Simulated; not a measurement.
# How the surface energy of the (110) face (lowest termination tried) of rock-salt KCl moves with the method

No measured value is used here.

Problem. Put these levels in order of the surface energy of the (110) face (lowest termination tried) that they give for rock-salt KCl, smallest first: PBE, PBEsol, r²SCAN.

Solution. PBE (0.25 J/m²), PBEsol (0.27 J/m²), r²SCAN (0.30 J/m²)

Computed faces are unreconstructed. Each level is taken at its own relaxed cell. The program's density-functional and Hartree–Fock values are scalar-relativistic unless marked +SOC, with PAW data made under PBE.
